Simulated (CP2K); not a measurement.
# C3H4 (SMILES C1=CC1) at MP2/STO-3G (lebedev grid 302, ngrids 5, radial grid 100)

What is the energy difference between two shapes of C3H4 at MP2/STO-3G (lebedev grid 302, ngrids 5, radial grid 100)? 

Program for the calculation: CP2K 2026.2.

## Step 1: Starting point

C3H4: 7 atoms, total charge 0, spin state singlet. SMILES: `C1=CC1`. The coordinates come from a PBE0-D4/def2-TZVP relaxation.

Bond lengths: C1–C2 1.287 Å, C1–C3 1.498 Å, C2–C3 1.498 Å, C1–H4 1.076 Å, C2–H5 1.076 Å, C3–H6 1.091 Å, C3–H7 1.091 Å. Some angles: C1–C2–C3 64.6°, C2–C1–C3 64.6°, C1–C3–C2 50.9°, C1–C2–H5 149.8°, C3–C2–H5 145.6°, C2–C1–H4 149.8°, C3–C1–H4 145.6°, C1–C3–H6 119.6°, C1–C3–H7 119.6°, C2–C3–H6 119.6°.

## Step 2: A single-point energy at MP2/STO-3G (lebedev grid 302, ngrids 5, radial grid 100)

Input file run.inp:

```
&GLOBAL
  PROJECT run
  RUN_TYPE ENERGY
  PRINT_LEVEL MEDIUM
&END GLOBAL

&FORCE_EVAL
  METHOD QS
  &DFT
    BASIS_SET_FILE_NAME ./sto_3g.basis
    POTENTIAL_FILE_NAME POTENTIAL
    &QS
      METHOD GAPW
      EPS_DEFAULT 1.0E-10
    &END QS
    &MGRID
      CUTOFF 320
      REL_CUTOFF 40
      NGRIDS 5
    &END MGRID
    &POISSON
      PERIODIC NONE
      POISSON_SOLVER WAVELET
    &END POISSON
    &SCF
      SCF_GUESS ATOMIC
      EPS_SCF 1.0E-06
      MAX_SCF 150
      ADDED_MOS 10
      &DIAGONALIZATION
        ALGORITHM STANDARD
      &END DIAGONALIZATION
      &MIXING
        METHOD DIRECT_P_MIXING
        ALPHA 0.4
      &END MIXING
    &END SCF
    &XC
      &XC_FUNCTIONAL NONE
      &END XC_FUNCTIONAL
      &HF
        FRACTION 1
        &SCREENING
          EPS_SCHWARZ 1.0E-09
        &END SCREENING
        &MEMORY
          MAX_MEMORY 1050
        &END MEMORY
      &END HF
      &WF_CORRELATION
        &MP2
          METHOD DIRECT_CANONICAL
        &END MP2
        MEMORY 900
      &END WF_CORRELATION
    &END XC
    &PRINT
      &MOMENTS
        PERIODIC F
        REFERENCE COM
        MAX_MOMENT 1
      &END MOMENTS
      &MO ON
        ENERGIES T
        OCCUPATION_NUMBERS T
        NDIGITS 6
        &EACH
          QS_SCF 0
        &END EACH
        ADD_LAST NUMERIC
      &END MO
      &HIRSHFELD OFF
      &END HIRSHFELD
    &END PRINT
  &END DFT
  &SUBSYS
    &CELL
      ABC 9.9 9.9 9.9
      PERIODIC NONE
    &END CELL
    &COORD
      UNIT bohr
      C     -1.4212441    -0.4696536    -0.7118031
      C      0.4062344     1.0552987    -1.2118058
      C      0.6445856    -0.3719170     1.2215946
      H     -3.2032559    -1.3067834    -1.2228040
      H      1.2673637     2.4237627    -2.4460048
      H      0.3220849     0.6009707     3.0094644
      H      1.9842313    -1.9316780     1.3613398
    &END COORD
    &TOPOLOGY
      &CENTER_COORDINATES
      &END CENTER_COORDINATES
    &END TOPOLOGY
    &KIND C
      BASIS_SET STO-3G
      POTENTIAL ALL
      LEBEDEV_GRID 302
      RADIAL_GRID 100
    &END KIND
    &KIND H
      BASIS_SET STO-3G
      POTENTIAL ALL
      LEBEDEV_GRID 302
      RADIAL_GRID 100
    &END KIND
  &END SUBSYS
&END FORCE_EVAL
```

On the command line:

```bash
$ OMP_NUM_THREADS=1 cp2k.psmp run.inp > run.out
```

Log:

```text
CP2K| version string:                                       CP2K version 2026.2
[...]
 GLOBAL| Method name                                                        CP2K
[...]
 GLOBAL| Run type                                                         ENERGY
[...]
 *** WARNING in qs_environment.F:2210 :: More added MOs requested than     ***
 *** available. The full set of unoccupied MOs will be used. Use           ***
 *** 'ADDED_MOS -1' to always use all available MOs and to get rid of this ***
[...]
 DFT| Spin restricted Kohn-Sham (RKS) calculation                            RKS
 DFT| Multiplicity                                                             1
[...]
 DFT| Charge                                                                   0
[...]
 QS| Method:                                                                GAPW
[...]
 QS| Density cutoff [a.u.]:                                                160.0
[...]
 QS| Relative density cutoff [a.u.]:                                        20.0
[...]
                             - Atoms:                                          7
[...]
                             - Spherical basis functions:                     19
[...]
 Number of electrons:                                                         22
[...]
     1 P_Mix/Diag. 0.40E+00    0.6     1.14086978      -114.3953288677 -1.14E+02
[...]
    13 DIIS/Diag.  0.32E-06    0.4     0.00000033      -114.4024596764 -4.22E-12
  *** SCF run converged in    13 steps ***
[...]
  Overlap energy of the core charge distribution:               0.00001663054688
  Self energy of the core charge distribution:                -92.98013569263121
  Core Hamiltonian energy:                                    -18.56225204196480
  Hartree energy:                                              39.09697368093775
  Exchange-correlation energy:                                  0.00000000000000
  Hartree-Fock Exchange energy:                               -16.97334054609520
[...]
                     Mulliken Population Analysis
 #  Atom  Element  Kind  Atomic population                           Net charge
       1     C        1          6.082487                             -0.082487
       2     C        1          6.082487                             -0.082487
       3     C        1          6.107768                             -0.107768
       4     H        2          0.909735                              0.090265
       5     H        2          0.909736                              0.090264
       6     H        2          0.953892                              0.046108
       7     H        2          0.953894                              0.046106
 # Total charge                             22.000000                 -0.000000
[...]
  Dipole moment [Debye]
    X= -0.2410188E+00 Y=  0.1390650E+00 Z= -0.4567578E+00  Total=      0.5348427
[...]
 ENERGY| Total FORCE_EVAL ( QS ) energy [hartree]           -114.582497182688982
[...]
```

It took 5.7 s on 1 thread of Arm Neoverse V2, shared host; peak memory 0.56 GiB.

## Step 3: The distorted shape, same level

Input file run.inp:

```
&GLOBAL
   PROJECT_NAME run
   RUN_TYPE ENERGY
   PRINT_LEVEL MEDIUM
&END GLOBAL

&FORCE_EVAL
   METHOD Quickstep
   &DFT
      BASIS_SET_FILE_NAME ./sto_3g.basis
      POTENTIAL_FILE_NAME POTENTIAL
      &QS
         METHOD GAPW
         EPS_DEFAULT 1.0E-10
      &END QS
      &MGRID
         CUTOFF 320
         REL_CUTOFF 40
         NGRIDS 5
      &END MGRID
      &POISSON
         PERIODIC NONE
         POISSON_SOLVER WAVELET
      &END POISSON
      &SCF
         SCF_GUESS ATOMIC
         EPS_SCF 1.0E-06
         MAX_SCF 150
         ADDED_MOS 10
         &DIAGONALIZATION
            ALGORITHM STANDARD
         &END DIAGONALIZATION
         &MIXING
            METHOD DIRECT_P_MIXING
            ALPHA 0.4
         &END MIXING
      &END SCF
      &XC
         &XC_FUNCTIONAL NONE
         &END XC_FUNCTIONAL
         &HF
            FRACTION 1
            &SCREENING
               EPS_SCHWARZ 1.0E-09
            &END SCREENING
            &MEMORY
               MAX_MEMORY 1050
            &END MEMORY
         &END HF
         &WF_CORRELATION
            &MP2
               METHOD DIRECT_CANONICAL
            &END MP2
            MEMORY 900
         &END WF_CORRELATION
      &END XC
      &PRINT
         &MOMENTS
            PERIODIC F
            REFERENCE COM
            MAX_MOMENT 1
         &END MOMENTS
         &MO ON
            ENERGIES T
            OCCUPATION_NUMBERS T
            NDIGITS 6
            &EACH
               QS_SCF 0
            &END EACH
            ADD_LAST NUMERIC
         &END MO
         &HIRSHFELD OFF
         &END HIRSHFELD
      &END PRINT
   &END DFT
   &SUBSYS
      &CELL
         ABC 9.9 9.9 9.9
         PERIODIC NONE
      &END CELL
      &COORD
         UNIT bohr
         C     -1.4212441    -0.4696536    -0.7118031
         C      0.4300771     0.9125355    -0.9683939
         C      0.6445856    -0.3719170     1.2215946
         H     -3.2032559    -1.3067834    -1.2228040
         H      1.2673637     2.4237627    -2.4460048
         H      0.3220849     0.6009707     3.0094644
         H      1.9842313    -1.9316780     1.3613398
      &END COORD
      &TOPOLOGY
         &CENTER_COORDINATES
         &END CENTER_COORDINATES
      &END TOPOLOGY
      &KIND C
         BASIS_SET STO-3G
         POTENTIAL ALL
         LEBEDEV_GRID 302
         RADIAL_GRID 100
      &END KIND
      &KIND H
         BASIS_SET STO-3G
         POTENTIAL ALL
         LEBEDEV_GRID 302
         RADIAL_GRID 100
      &END KIND
   &END SUBSYS
&END FORCE_EVAL
```

On the command line:

```bash
$ OMP_NUM_THREADS=1 cp2k.psmp run.inp > run.out
```

Log, shortened:

```text
CP2K| version string:                                       CP2K version 2026.2
[...]
 GLOBAL| Method name                                                        CP2K
[...]
 GLOBAL| Run type                                                         ENERGY
[...]
 DFT| Spin restricted Kohn-Sham (RKS) calculation                            RKS
 DFT| Multiplicity                                                             1
[...]
 DFT| Charge                                                                   0
[...]
 QS| Method:                                                                GAPW
[...]
 QS| Density cutoff [a.u.]:                                                160.0
[...]
 QS| Relative density cutoff [a.u.]:                                        20.0
[...]
                             - Atoms:                                          7
[...]
                             - Spherical basis functions:                     19
[...]
 Number of electrons:                                                         22
[...]
     1 P_Mix/Diag. 0.40E+00    0.6     1.17296664      -114.6780491185 -1.15E+02
[...]
    15 DIIS/Diag.  0.28E-06    0.4     0.00000033      -114.3638623290 -5.71E-12
  *** SCF run converged in    15 steps ***
[...]
  Overlap energy of the core charge distribution:               0.00004450729081
  Self energy of the core charge distribution:                -92.98013569263121
  Core Hamiltonian energy:                                    -18.39154875977915
  Hartree energy:                                              38.98439289987853
  Exchange-correlation energy:                                  0.00000000000000
  Hartree-Fock Exchange energy:                               -17.02801973921630
[...]
                     Mulliken Population Analysis
 #  Atom  Element  Kind  Atomic population                           Net charge
       1     C        1          6.087452                             -0.087452
       2     C        1          6.067997                             -0.067997
       3     C        1          6.111903                             -0.111903
       4     H        2          0.897809                              0.102191
[...]
  Dipole moment [Debye]
    X= -0.3407238E+00 Y=  0.7667707E-01 Z= -0.4614525E+00  Total=      0.5787146
[...]
 ENERGY| Total FORCE_EVAL ( QS ) energy [hartree]           -114.536763795519406
[...]
```

Run time: 6.3 s. Hardware: 1 thread of Arm Neoverse V2, shared host; peak memory 0.56 GiB.

## Step 4: Outcome

At MP2/STO-3G (lebedev grid 302, ngrids 5, radial grid 100):

```
                                                                quantity          value
                                               first shape: total energy  -114.58250 Eh
    first shape: dipole moment (of the density that the program reports)         0.53 D
                        first shape: HOMO energy (Hartree–Fock orbitals)       -8.36 eV
                        first shape: LUMO energy (Hartree–Fock orbitals)        8.87 eV
                      first shape: HOMO–LUMO gap (Hartree–Fock orbitals)       17.23 eV
                                         first shape: correlation energy     -180.0 mEh
                                           distorted shape: total energy  -114.53676 Eh
distorted shape: dipole moment (of the density that the program reports)         0.58 D
                    distorted shape: HOMO energy (Hartree–Fock orbitals)       -8.59 eV
                    distorted shape: LUMO energy (Hartree–Fock orbitals)        9.37 eV
                  distorted shape: HOMO–LUMO gap (Hartree–Fock orbitals)       17.96 eV
                                     distorted shape: correlation energy     -172.9 mEh
                                  energy change with the atoms displaced       1.244 eV
```

With the atoms displaced the energy rises by 1.24 eV (29 kcal/mol). The first shape isn't relaxed at this level, so the change isn't measured from a minimum. The minimal basis adds a large error of its own.
